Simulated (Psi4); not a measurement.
# C2H2O (oxirene) at DSD-PBEP86/aug-cc-pVDZ (density fitting for correlation)

Aim: the vertical ionisation energy of C2H2O (oxirene) at DSD-PBEP86/aug-cc-pVDZ (density fitting for correlation), from 2 runs. 

The results are computed with Psi4 1.11.

3 further runs of the same task are left out: 3 set aside as unsound or not needed.

### 1 The system as given

C2H2O has 5 atoms, charge 0, and is taken as a singlet. As SMILES, `C1=CO1`. Geometry: relaxed at PBE0-D4/def2-TZVP.

Bond lengths: C1–C2 1.260 Å, C1–O3 1.481 Å, C2–O3 1.480 Å, C1–H4 1.071 Å, C2–H5 1.071 Å. Angles: C1–C2–O3 64.8°, C2–C1–O3 64.8°, C1–O3–C2 50.4°, C1–C2–H5 162.0°, O3–C2–H5 133.2°, C2–C1–H4 162.0°, O3–C1–H4 133.2°.

### 2 The energy at DSD-PBEP86/aug-cc-pVDZ (density fitting for correlation)

c2h2o.inp

```
memory 1.6 GB

molecule m {
  C
  C 1 1.259736
  O 2 1.480406 1 64.82573
  H 1 1.071406 2 162.01655 3 179.97576
  H 2 1.071414 1 162.00639 4 -0.02944
  symmetry c1
  no_reorient
  no_com
}

set puream true
set e_convergence 1e-09
set d_convergence 1e-08
set scf_type pk
set dft_radial_points 99
set dft_spherical_points 590
set num_frozen_docc 3

e, wfn = energy('dsd-pbep86/aug-cc-pVDZ', return_wfn=True)
print_variables()
```

On the command line:

```
$ psi4 -i c2h2o.inp -o c2h2o.out -n 1
```

c2h2o.out:

```text
[...]
  Running in c1 symmetry.
[...]
  Nuclear repulsion =   61.888750713831705
[...]
  Multiplicity = 1
[...]
  Nalpha       = 11
  Nbeta        = 11
[...]
    Number of basis functions: 87
[...]
   @RKS iter   1:  -151.88276459700324   -6.00753e-01   4.16553e-03 ADIIS/DIIS
[...]
   @RKS iter  11:  -151.94880434270095   -2.41585e-12   2.96696e-09 DIIS
[...]
    Orbital Energies [Eh]
    ---------------------
    Doubly Occupied:
       1A    -20.085367     2A    -10.946986     3A    -10.944770
       4A     -1.287466     5A     -0.881930     6A     -0.754725
       7A     -0.664394     8A     -0.530832     9A     -0.479448
      10A     -0.476737    11A     -0.298988
[...]
  @RKS Final Energy:  -151.94880434270095
   => Energetics <=
    Nuclear Repulsion Energy =             61.8887507138317048
    One-Electron Energy =                -328.8820048318431191
    Two-Electron Energy =                 120.7598591606336669
    DFT Exchange-Correlation Energy =      -5.7154093853232304
    Empirical Dispersion Energy =           0.0000000000000000
    VV10 Nonlocal Energy =                  0.0000000000000000
    Total Energy =                       -151.9488043427009814
[...]
 Multipole Moments:
 ------------------------------------------------------------------------------------
     Multipole            Electronic (a.u.)      Nuclear  (a.u.)        Total (a.u.)
 ------------------------------------------------------------------------------------
 L = 1.  Multiply by 2.5417464519 to convert [e a0] to [Debye]
 Dipole X            :          0.0000492           -0.0000981           -0.0000489
 Dipole Y            :         -0.5683404            1.5429712            0.9746307
 Dipole Z            :          0.0001074           -0.0001475           -0.0000401
 Magnitude           :                                                    0.9746307
[...]
```

It took 18 s on 1 thread of Intel Xeon at 2.70GHz, shared host; peak memory 0.7 GiB.

### 3 The doublet cation at the same level

c2h2o.in

```
memory 1600 mb

molecule {
  1 2
  C     -0.550820    -0.179980    -0.281690
  C      0.460490     0.413850     0.178260
  O      0.401180    -1.038480     0.459010
  H     -1.479160    -0.375050    -0.779730
  H      1.168330     1.179640     0.424140
  symmetry c1
}

set {
  reference uks
  puream true
  e_convergence 1e-09
  d_convergence 1e-08
  scf_type pk
  dft_radial_points 99
  dft_spherical_points 590
  num_frozen_docc 3
  maxiter 100
}

e_tot, wfn = energy("dsd-pbep86/aug-cc-pVDZ", return_wfn=True)
```

On the command line:

```
$ psi4 -i c2h2o.in -o c2h2o.out -n 1
```

c2h2o.out:

```text
[...]
  Running in c1 symmetry.
[...]
  Nuclear repulsion =   61.888748812203964
[...]
  Multiplicity = 2
[...]
  Nalpha       = 11
  Nbeta        = 10
[...]
    Number of basis functions: 87
[...]
   @UKS iter   1:  -151.62567233731468   -3.43661e-01   2.03051e-03 ADIIS/DIIS
[...]
   @UKS iter  15:  -151.65132222294099   -1.98952e-12   4.13767e-09 DIIS
[...]
   @S^2 Observed:                7.621128999E-01
[...]
    Orbital Energies [Eh]
    ---------------------
    Alpha Occupied:
       1A    -20.512882     2A    -11.281116     3A    -11.278829
       4A     -1.680215     5A     -1.240296     6A     -1.058471
       7A     -0.969375     8A     -0.938912     9A     -0.841262
      10A     -0.827445    11A     -0.672702
    Alpha Virtual:
      12A     -0.219340    13A     -0.155069    14A     -0.120762
      15A     -0.112816    16A     -0.093612    17A     -0.080543
      18A     -0.070071    19A     -0.030476    20A     -0.025943
      21A     -0.016938    22A     -0.014391    23A      0.000690
      24A      0.018409    25A      0.035882    26A      0.046715
[...]
  @UKS Final Energy:  -151.65132222294099
   => Energetics <=
    Nuclear Repulsion Energy =             61.8887488122039642
    One-Electron Energy =                -321.5240947026711638
    Two-Electron Energy =                 113.5929730695484068
    DFT Exchange-Correlation Energy =      -5.6089494020222181
    Empirical Dispersion Energy =           0.0000000000000000
    VV10 Nonlocal Energy =                  0.0000000000000000
    Total Energy =                       -151.6513222229409905
[...]
 Multipole Moments:
 ------------------------------------------------------------------------------------
     Multipole            Electronic (a.u.)      Nuclear  (a.u.)        Total (a.u.)
 ------------------------------------------------------------------------------------
 L = 1.  Multiply by 2.5417464519 to convert [e a0] to [Debye]
 Dipole X            :          0.1419974           -0.5140665           -0.3720691
 Dipole Y            :         -0.3675789            1.3306579            0.9630790
 Dipole Z            :          0.1624127           -0.5880856           -0.4256729
 Magnitude           :                                                    1.1167605
[...]
```

Run time: 26 s. Hardware: 1 thread of Intel Xeon at 2.70GHz, shared host; peak memory 0.7 GiB.

### 4 What came out

Level: DSD-PBEP86/aug-cc-pVDZ (density fitting for correlation), 3 core orbitals frozen.

| quantity | value |
| --- | --- |
| singlet C2H2O: total energy | -152.19665 Eh |
| singlet C2H2O: HOMO energy (SCF part's orbitals) | -8.14 eV |
| singlet C2H2O: LUMO energy (SCF part's orbitals) | 0.65 eV |
| singlet C2H2O: HOMO–LUMO gap (SCF part's orbitals) | 8.78 eV |
| doublet cation: total energy | -151.87880 Eh |
| doublet cation: HOMO energy (SCF part's orbitals) (highest over α and β) | -18.31 eV |
| doublet cation: LUMO energy (SCF part's orbitals) (lowest over α and β) | -7.97 eV |
| doublet cation: ⟨S²⟩ | 0.762 |
| vertical ionisation energy (to the doublet cation) | 8.649 eV |

Removing an electron at fixed nuclei costs 8.65 eV (835 kJ/mol). −ε(HOMO) before ionisation, 8.14 eV, is 0.51 eV below this ionisation energy.
